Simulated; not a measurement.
Input file:

```yaml
crystal:
  periodic: [false, false, false]
  atoms:
    - {symbol: Al, position_ang: [0.000000, 0.020463, 1.750773]}
    - {symbol: As, position_ang: [0.000000, -0.027757, -0.688843]}
    - {symbol: H, position_ang: [0.000000, 1.383794, 2.563130]}
    - {symbol: H, position_ang: [0.000000, -1.367803, 2.519896]}
    - {symbol: H, position_ang: [0.000000, 1.499472, -0.746751]}
basis:
  gaussian: {orbitals: cc-pVDZ}
total_charge: 1
hamiltonian: {xc: r2scan}
correlation: {method: fic_mrcisd_q, electrons: outside_noble_gas, active_space: {window: {electrons: 2, orbitals: 2}}}
scf: {lower_state_search: full}
```

```sh
$ dft run in.yaml --threads 1 --pin off --events-out ev --progress --plain --max-ram 2393MiB
```

Task: What does the program do with this input?

Result: Refused. The input was made wrong on purpose (active space on a functional), so the run isn't a sound calculation of what was asked.
```
Error: invalid value for `correlation.active_space`: it starts from restricted Hartree–Fock orbitals; set hamiltonian.xc: hf without magnetization.spin_polarized
```

Cost: the calculation behind this (5 atoms in its input) lasted 0.03 s of wall time on one thread of Intel Xeon at 2.5 GHz. The host was shared, so the time is rough. The program was a development build.
